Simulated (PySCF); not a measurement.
# C3H9PS (trimethylphosphine sulfide): levels of theory compared

Aim: a comparison of 6 runs (HF/STO-3G, HF/3-21G, B2PLYP/6-31G*, B3LYP/6-31G*, wB97M-V/6-31G*, SCS-MP2/6-31G*) of C3H9PS (trimethylphosphine sulfide). Input form: a Python script.

Program for the calculation: PySCF 2.14.0.

1 further run of the same task is left out (set aside as unsound or not needed).

## 1. Starting point

The species is C3H9PS (14 atoms), meant as a singlet with charge 0. SMILES: `CP(C)(C)=S`. The C3–H11 distance was set to 1.414 Å, away from the relaxed value.

Bond lengths: C1–P2 1.838 Å, P2–C3 1.838 Å, P2–C4 1.838 Å, P2–S5 1.939 Å, C1–H6 1.089 Å, C1–H7 1.087 Å, C1–H8 1.089 Å, C3–H9 1.089 Å, C3–H10 1.089 Å, C4–H12 1.087 Å, C4–H13 1.089 Å, C4–H14 1.089 Å. Some angles: C1–P2–C3 103.9°, C1–P2–C4 103.9°, C1–P2–S5 114.6°, C3–P2–C4 103.9°, C3–P2–S5 114.6°, C4–P2–S5 114.6°, P2–C1–H6 108.2°, P2–C1–H7 111.6°, P2–C1–H8 108.2°, P2–C3–H9 108.2°. A long bond or contact: C3–H11 1.414 Å.

## 2. A single-point energy at HF/STO-3G (run 1)

File calc.py:

```python
from pyscf import gto, scf

mol = gto.Mole()
mol.atom = '''
C       -1.508114       0.713235      -0.007459
P        0.256166       0.721735      -0.522549
C        1.178896       0.598825       1.061961
C        0.496956      -0.924615      -1.303389
S        0.764006       2.224715      -1.637949
H       -1.706154       1.630355       0.545421
H       -1.740324      -0.151675       0.609321
H       -2.125354       0.708475      -0.904819
H        1.022806       1.521065       1.619631
H        2.239716       0.507005       0.832911
H        0.751030      -0.509470       1.828410
H        0.198926      -1.730285      -0.636879
H        1.548946      -1.026585      -1.566239
H       -0.093934      -0.957965      -2.217679
'''
mol.spin = 0
mol.max_memory = 1860
mol.verbose = 4
mol.basis = 'sto-3g'
mol.build()

mf = scf.RHF(mol)
mf.conv_tol = 1e-10
mf.kernel()
if not mf.converged:
    mf = mf.newton().run(mf.mo_coeff, mf.mo_occ)

e_tot = mf.e_tot
print(f'total energy: {e_tot:.8f} hartree')
```

Launch:

```console
OMP_NUM_THREADS=1 python calc.py
```

Output:

```text
PySCF version 2.14.0

[... 68 lines left out ...]
converged SCF energy = -847.455782779931
total energy: -847.45578278 hartree
```

It took 1.1 s on 1 thread of Intel Xeon at 2.70GHz, shared host; peak memory 0.1 GiB.

## 3. A single-point energy at HF/3-21G (run 2)

File run.py:

```python
from pyscf import gto

molecule = gto.M(
    atom='''
C     -2.849922     1.347819    -0.014095
P      0.484084     1.363881    -0.987474
C      2.227791     1.131615     2.006815
C      0.939111    -1.747269    -2.463048
S      1.443762     4.204102    -3.095275
H     -3.224164     3.080924     1.030696
H     -3.288736    -0.286624     1.151450
H     -4.016337     1.338824    -1.709860
H      1.932823     2.874396     3.060659
H      4.232450     0.958101     1.573974
H      1.419241    -0.962759     3.455194
H      0.375916    -3.269765    -1.203527
H      2.927084    -1.939964    -2.959763
H     -0.177510    -1.810291    -4.190806
''',
    basis='3-21g',
    unit='bohr',
    max_memory=1860,
    charge=0,
    verbose=3,
)

mf = molecule.RHF()
mf.conv_tol = 1e-10
mf.kernel()
if not mf.converged:
    mf = mf.newton().run(mf.mo_coeff, mf.mo_occ)

energy = mf.e_tot
print('E = %.10f Eh' % energy)
```

Launch:

```console
OMP_NUM_THREADS=1 python run.py
```

Output:

```text
converged SCF energy = -852.713548165625
E = -852.7135481656 Eh
```

Run time: 1.5 s. Hardware: 1 thread of Intel Xeon at 2.70GHz, shared host; peak memory 0.14 GiB.

Run 3 isn't shown in full; the table further down has it.

## 4. A single-point energy at B3LYP/6-31G(d) (spherical functions) (run 4)

File mol.xyz:

```xyz
14
C3H9PS
C     -1.508114     0.713235    -0.007459
P      0.256166     0.721735    -0.522549
C      1.178896     0.598825     1.061961
C      0.496956    -0.924615    -1.303389
S      0.764006     2.224715    -1.637949
H     -1.706154     1.630355     0.545421
H     -1.740324    -0.151675     0.609321
H     -2.125354     0.708475    -0.904819
H      1.022806     1.521065     1.619631
H      2.239716     0.507005     0.832911
H      0.751030    -0.509470     1.828410
H      0.198926    -1.730285    -0.636879
H      1.548946    -1.026585    -1.566239
H     -0.093934    -0.957965    -2.217679
```

File run.py:

```python
from pyscf import gto, dft

molecule = gto.M(
    atom='mol.xyz',
    max_memory=1860,
    charge=0,
    spin=0,
    verbose=3,
    basis='6-31g*',
)

mf = dft.RKS(molecule, xc='b3lyp')
mf.grids.level = 5
mf.conv_tol = 1e-10
mf.kernel()
if not mf.converged:
    mf = mf.newton().run(mf.mo_coeff, mf.mo_occ)

e_tot = mf.e_tot
print(f'total energy: {e_tot:.8f} hartree')
```

Launch:

```console
OMP_NUM_THREADS=1 python run.py
```

Output:

```text
converged SCF energy = -859.278948918188
total energy: -859.27894892 hartree
```

Wall time 38 s (1 thread of Intel Xeon at 2.70GHz, shared host); peak memory 0.51 GiB.

Run 5 isn't shown in full; the table further down has it.

## 5. A single-point energy at SCS-MP2/6-31G(d) (spherical functions) (run 6)

File input.py:

```python
from pyscf import gto, mp

system = gto.M(
    atom='''
C   -1.508114   0.713235  -0.007459
P    0.256166   0.721735  -0.522549
C    1.178896   0.598825   1.061961
C    0.496956  -0.924615  -1.303389
S    0.764006   2.224715  -1.637949
H   -1.706154   1.630355   0.545421
H   -1.740324  -0.151675   0.609321
H   -2.125354   0.708475  -0.904819
H    1.022806   1.521065   1.619631
H    2.239716   0.507005   0.832911
H    0.751030  -0.509470   1.828410
H    0.198926  -1.730285  -0.636879
H    1.548946  -1.026585  -1.566239
H   -0.093934  -0.957965  -2.217679
''',
    verbose=3,
    max_memory=1860,
    basis='6-31g*',
)

mf = system.RHF()
mf.conv_tol = 1e-10
mf.kernel()
if not mf.converged:
    mf = mf.newton().run(mf.mo_coeff, mf.mo_occ)

pt = mp.MP2(mf, frozen=13).run()
energy = mf.e_tot + 1.2 * pt.e_corr_os + pt.e_corr_ss / 3
print('E(%s) = %.9f' % ('SCS-MP2', energy))
```

Launch:

```console
OMP_NUM_THREADS=1 python input.py
```

Output:

```text
converged SCF energy = -857.07080871937
E(RMP2) = -857.693634013666  E_corr = -0.622825294295444
E(SCS-RMP2) = -857.68959209081  E_corr = -0.618783371439717
E(SCS-MP2) = -857.689592091
```

Run time: 6.3 s. Hardware: 1 thread of Intel Xeon at 2.70GHz, shared host; peak memory 0.25 GiB.

## 6. All runs side by side

```csv
run,level,frozen core orbitals,integration grid,energy (Eh),dipole moment (D) of the reference,HOMO energy (eV),LUMO energy (eV),wall time
1,HF/STO-3G,–,–,-847.455783,4.79,-4.09,10.65,1.1 s
2,HF/3-21G,–,–,-852.713548,5.63,-8.83,4.55,1.5 s
3,B2PLYP/6-31G* (spherical functions),13,5,-858.792826,4.93,-7.14,1.97,38 s
4,B3LYP/6-31G* (spherical functions),–,5,-859.278949,4.69,-5.94,0.36,38 s
5,wB97M-V/6-31G* (spherical functions),–,5,-859.119967,4.81,-8.34,2.64,4.2 min
6,SCS-MP2/6-31G* (spherical functions),13,–,-857.689592,5.20,-8.86,4.28,6.3 s
```

## 7. Results

| quantity | value |
| --- | --- |
| run 6: total energy | -857.68959 Eh |
| run 6: dipole moment (Hartree–Fock density) | 5.20 D |
| run 6: HOMO energy (Hartree–Fock orbitals) | -8.86 eV |
| run 6: LUMO energy (Hartree–Fock orbitals) | 4.28 eV |
| run 6: HOMO–LUMO gap (Hartree–Fock orbitals) | 13.13 eV |
| run 6: correlation energy (13 core orbitals frozen) | -618.8 mEh |

Over runs 1, 2, 3, 4, 5 the dipole moment (its size) runs from 4.69 D (B3LYP/6-31G*) to 5.63 D (HF/3-21G). The two ends differ in method and basis. Over runs 1, 2, 3, 4, 5 the HOMO–LUMO gap runs from 6.31 eV (B3LYP/6-31G*) to 14.74 eV (HF/STO-3G). Totals of different functionals can't be ranked against each other. In run 1 the basis is minimal, so the values are rough. All runs together took 5.7 min, the longest 4.2 min.
